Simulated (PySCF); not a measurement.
**CH2O (SMILES C=O): values from several kinds of calculation**

**Molecular properties.** Dipole moment: 2.79 D (HF/def2-TZVPD, PySCF) [1]. Dipole moment: 2.44 D (M06-2X/def2-TZVPD, PySCF) [1]. Dipole moment: 2.19 D (PBE/def2-TZVPD, PySCF) [1]. Dipole moment: 2.29 D (r2SCAN/def2-TZVPD, PySCF) [2]. Highest occupied level: -9.35 eV (CAM-B3LYP/def2-TZVPD, PySCF) [1]. Highest occupied level: -12.02 eV (HF/def2-TZVPD, PySCF) [1]. Highest occupied level: -9.49 eV (M06-2X/def2-TZVPD, PySCF) [1]. Highest occupied level: -6.25 eV (PBE/def2-TZVPD, PySCF) [2]. Highest occupied level: -6.55 eV (r2SCAN/def2-TZVPD, PySCF) [2]. Highest occupied level: -6.54 eV (r2SCAN/def2-TZVPD, PySCF) [1]. Mean static polarisability: 17.8 bohr³ (CAM-B3LYP/def2-TZVPD, PySCF) [1]. Mean static polarisability: 17.4 bohr³ (M06-2X/def2-TZVPD, PySCF) [1]. Mean static polarisability: 18.6 bohr³ (PBE/def2-TZVPD, PySCF) [1]. Orbital gap: 13.82 eV (HF/def2-TZVPD, PySCF) [1]. Orbital gap: 9.28 eV (M06-2X/def2-TZVPD, PySCF) [1]. Orbital gap: 3.64 eV (PBE/def2-TZVPD, PySCF) [1]. Orbital gap: 4.24 eV (r2SCAN/def2-TZVPD, PySCF) [1].

[1] gas phase, geometry PBE0-D3(BJ)/def2-TZVPD. [2] gas phase, geometry r2SCAN-D4/def2-TZVPD.

Each value carries the errors of the level beside it; levels differ from row to row.
